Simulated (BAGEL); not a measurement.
**H2SO4 (sulfuric acid) at B3LYP/def2-SVP (density fitting with cc-pvqz-jkfit)**

Aim: the energy change on altering one bond length of H2SO4 (sulfuric acid) at B3LYP/def2-SVP (density fitting with cc-pvqz-jkfit), from 2 runs. 

The results are computed with BAGEL 1.2.2.

6 further runs of the same task are left out: 6 that didn't finish.

## (1) The system as given

H2SO4 has 7 atoms, charge 0, and is taken as a singlet. As SMILES, `O=S(=O)(O)O`. The shape is that of a PBE0-D4/def2-TZVP optimisation. This is one conformer, not always the lowest.

Bond lengths: O1–S2 1.409 Å, S2–O3 1.426 Å, S2–O4 1.579 Å, S2–O5 1.580 Å, O4–H6 0.966 Å, O5–H7 0.966 Å. Angles: O1–S2–O3 123.8°, O1–S2–O4 106.4°, O1–S2–O5 106.5°, O3–S2–O4 108.0°, O3–S2–O5 107.9°, O4–S2–O5 102.2°, S2–O4–H6 108.8°, S2–O5–H7 108.8°.

## (2) The energy at B3LYP/def2-SVP (density fitting with cc-pvqz-jkfit)

input.json reads:

```json
{ "bagel" : [

{
  "title" : "molecule",
  "basis" : "svp",
  "df_basis" : "cc-pvqz-jkfit",
  "angstrom" : true,
  "geometry" : [
    { "atom" : "O", "xyz" : [    0.378560,   -1.582120,    0.852810 ] },
    { "atom" : "S", "xyz" : [   -0.025180,   -0.469810,    0.088090 ] },
    { "atom" : "O", "xyz" : [   -0.941220,   -0.546190,   -1.001730 ] },
    { "atom" : "O", "xyz" : [   -0.574200,    0.600630,    1.111480 ] },
    { "atom" : "O", "xyz" : [    1.296500,    0.218440,   -0.436390 ] },
    { "atom" : "H", "xyz" : [   -1.246070,    1.137720,    0.671090 ] },
    { "atom" : "H", "xyz" : [    1.111610,    0.641340,   -1.285360 ] }
  ]
},
{ "title" : "ks", "xc_func" : "b3lyp" },
{ "title" : "print", "file" : "orbitals.molden", "orbitals" : true }

]}
```

Started as:

```sh
$ BAGEL_NUM_THREADS=1 BAGEL input.json > input.out
```

Log:

```text
* using 1 threads per process

  ===============================================================
  ===============================================================

  *** Geometry ***

  { "atom" : "O", "xyz" : [      0.715375,     -2.989773,      1.611577 ] },
  { "atom" : "S", "xyz" : [     -0.047583,     -0.887812,      0.166466 ] },
  { "atom" : "O", "xyz" : [     -1.778648,     -1.032150,     -1.892995 ] },
  { "atom" : "O", "xyz" : [     -1.085081,      1.135026,      2.100393 ] },
  { "atom" : "O", "xyz" : [      2.450030,      0.412792,     -0.824658 ] },
  { "atom" : "H", "xyz" : [     -2.354731,      2.149979,      1.268176 ] },
  { "atom" : "H", "xyz" : [      2.100638,      1.211957,     -2.428978 ] },

  Number of auxiliary basis functions:      674

  Since a DF basis is specified, we compute 2- and 3-index integrals:
    o Being stored without compression. Storage requirement is 0.038 GB

  Number of basis functions:       84
  Number of electrons      :       50

    * METHOD: MOLECULE                             0.49

  *** Kohn-Sham DFT ***

    * Removing 13872 points whose weight is below 1.00e-10
    * Grid points: 90470

  === Nuclear Repulsion ===
   290.8838037208

       - DIIS with orbital gradients will be used.

  === KS iteration (b3lyp / svp) ===
      0       -640.46841867          0.16794536           0.44
      1       -539.35813348          0.25114617           0.42
      2       -629.91252561          0.14899848           0.39
      3       -656.72192935          0.17501213           0.42
      4       -696.86529777          0.07958364           0.40
      5       -681.87233373          0.14210068           0.42
      6       -685.63787761          0.13022512           0.40
      7       -687.89531313          0.11831453           0.40
      8       -683.40002215          0.15391945           0.41
      9       -699.70526442          0.01671934           0.38
     10       -699.66398981          0.01961400           0.41
     11       -699.84497447          0.00418966           0.38
     12       -699.85040039          0.00274847           0.41
     13       -699.85444880          0.00067704           0.41
     14       -699.85466476          0.00014938           0.38
     15       -699.85467290          0.00005284           0.41
     16       -699.85467433          0.00001237           0.40
     17       -699.85467425          0.00001691           0.42
     18       -699.85467439          0.00000292           0.41
     19       -699.85467440          0.00000040           0.39
     20       -699.85467440          0.00000013           0.42
     21       -699.85467440          0.00000005           0.39
     22       -699.85467440          0.00000001           0.42
     23       -699.85467440          0.00000000           0.42
    * SCF iteration converged.

    * Permanent dipole moment:
           (    0.218185,    -1.416822,     0.624134) a.u.

    * METHOD: KS                                  10.13

    * METHOD: PRINT                                0.01

  ===============================================================
```

Wall time 11 s (1 thread of Arm Neoverse V2, shared host); peak memory 0.4 GiB.

## (3) The distorted shape, same level

calc.json reads:

```json
{ "bagel" : [

{
  "title" : "molecule",
  "basis" : "svp",
  "df_basis" : "cc-pvqz-jkfit",
  "angstrom" : true,
  "geometry" : [
    { "atom" : "O", "xyz" : [    1.111397,   -1.521016,    1.724672 ] },
    { "atom" : "S", "xyz" : [    0.707657,   -0.408706,    0.959952 ] },
    { "atom" : "O", "xyz" : [   -0.941220,   -0.546190,   -1.001730 ] },
    { "atom" : "O", "xyz" : [    0.158637,    0.661734,    1.983342 ] },
    { "atom" : "O", "xyz" : [    2.029337,    0.279544,    0.435472 ] },
    { "atom" : "H", "xyz" : [   -0.513233,    1.198824,    1.542952 ] },
    { "atom" : "H", "xyz" : [    1.844447,    0.702444,   -0.413498 ] }
  ]
},
{ "title" : "ks", "xc_func" : "b3lyp" },
{ "title" : "print", "file" : "orbitals.molden", "orbitals" : true }

]}
```

Started as:

```sh
$ BAGEL_NUM_THREADS=1 BAGEL calc.json > calc.out
```

Log:

```text
* using 1 threads per process

  ===============================================================
  ===============================================================

  *** Geometry ***

  { "atom" : "O", "xyz" : [      2.100236,     -2.874304,      3.259158 ] },
  { "atom" : "S", "xyz" : [      1.337278,     -0.772342,      1.814046 ] },
  { "atom" : "O", "xyz" : [     -1.778648,     -1.032150,     -1.892995 ] },
  { "atom" : "O", "xyz" : [      0.299780,      1.250496,      3.747973 ] },
  { "atom" : "O", "xyz" : [      3.834891,      0.528262,      0.822923 ] },
  { "atom" : "H", "xyz" : [     -0.969870,      2.265449,      2.915757 ] },
  { "atom" : "H", "xyz" : [      3.485500,      1.327427,     -0.781398 ] },

  Number of auxiliary basis functions:      674

  Since a DF basis is specified, we compute 2- and 3-index integrals:
    o Being stored without compression. Storage requirement is 0.038 GB

  Number of basis functions:       84
  Number of electrons      :       50

    * METHOD: MOLECULE                             0.47

  *** Kohn-Sham DFT ***

    * Removing 12432 points whose weight is below 1.00e-10
    * Grid points: 91910

  === Nuclear Repulsion ===
   257.0025577431

       - DIIS with orbital gradients will be used.

  === KS iteration (b3lyp / svp) ===
      0       -639.31422070          0.17094831           0.44
      1       -427.68490445          0.18146507           0.39
      2       -580.11723302          0.17754378           0.42
      3       -673.36093941          0.10476948           0.40
      4       -687.89184331          0.07972098           0.39
      5       -697.46168678          0.04232392           0.42
      6       -692.24341474          0.04564246           0.40
      7       -697.93865342          0.03657389           0.42
      8       -697.46649850          0.04451914           0.41
      9       -697.86930845          0.03676559           0.38
     10       -698.10378280          0.03522848           0.37
     11       -698.26221768          0.03206310           0.42
     12       -690.25342478          0.07087482           0.42
     13       -699.64469536          0.00441063           0.38
     14       -699.62678863          0.00589104           0.42
     15       -699.64594491          0.00310504           0.40
     16       -699.65371447          0.00149957           0.41
     17       -699.65563437          0.00059154           0.42
     18       -699.65597460          0.00015111           0.37
     19       -699.65598603          0.00007380           0.42
     20       -699.65598912          0.00001155           0.39
     21       -699.65598942          0.00000896           0.42
     22       -699.65598958          0.00000622           0.40
     23       -699.65598974          0.00000520           0.39
     24       -699.65598984          0.00000631           0.42
     25       -699.65598992          0.00000302           0.38
     26       -699.65598994          0.00000240           0.42
     27       -699.65598994          0.00000169           0.39
     28       -699.65598995          0.00000134           0.42
     29       -699.65598995          0.00000084           0.41
     30       -699.65598995          0.00000066           0.39
     31       -699.65598995          0.00000037           0.42
     32       -699.65598995          0.00000033           0.40
     33       -699.65598995          0.00000029           0.42
     34       -699.65598995          0.00000023           0.41
     35       -699.65598995          0.00000030           0.38
     36       -699.65598995          0.00000019           0.42
     37       -699.65598995          0.00000010           0.39
     38       -699.65598995          0.00000006           0.42
     39       -699.65598995          0.00000004           0.40
     40       -699.65598995          0.00000004           0.40
     41       -699.65598995          0.00000005           0.42
     42       -699.65598995          0.00000004           0.38
     43       -699.65598995          0.00000003           0.42
     44       -699.65598995          0.00000002           0.39
     45       -699.65598995          0.00000001           0.42
     46       -699.65598995          0.00000001           0.40
    * SCF iteration converged.

    * Permanent dipole moment:
           (   -0.244048,    -1.472110,     0.078723) a.u.

    * METHOD: KS                                  19.40

    * METHOD: PRINT                                0.01

  ===============================================================
```

Run time: 20 s. Hardware: 1 thread of Arm Neoverse V2, shared host; peak memory 0.4 GiB.

## (4) What came out

At B3LYP/def2-SVP (density fitting with cc-pvqz-jkfit):

| quantity | value |
| --- | --- |
| first shape: total energy | -699.85467 Eh |
| first shape: dipole moment | 3.97 D |
| first shape: HOMO energy | -9.03 eV |
| first shape: LUMO energy | 0.11 eV |
| first shape: HOMO–LUMO gap | 9.14 eV |
| distorted shape: total energy | -699.65599 Eh |
| distorted shape: dipole moment | 3.80 D |
| distorted shape: HOMO energy | -7.26 eV |
| distorted shape: LUMO energy | -4.70 eV |
| distorted shape: HOMO–LUMO gap | 2.56 eV |
| energy change with the S2–O3 bond stretched from 1.426 to 2.566 Å | 5.406 eV |

One bond (distorted shape) is far stretched, which a spin-restricted single reference describes badly; a broken-symmetry solution may lie lower. With the S2–O3 bond stretched from 1.426 to 2.566 Å the energy rises by 5.41 eV (522 kJ/mol). The first shape isn't relaxed at this level, so the change isn't measured from a minimum. A restricted reference can't describe the breaking bond well at this length.
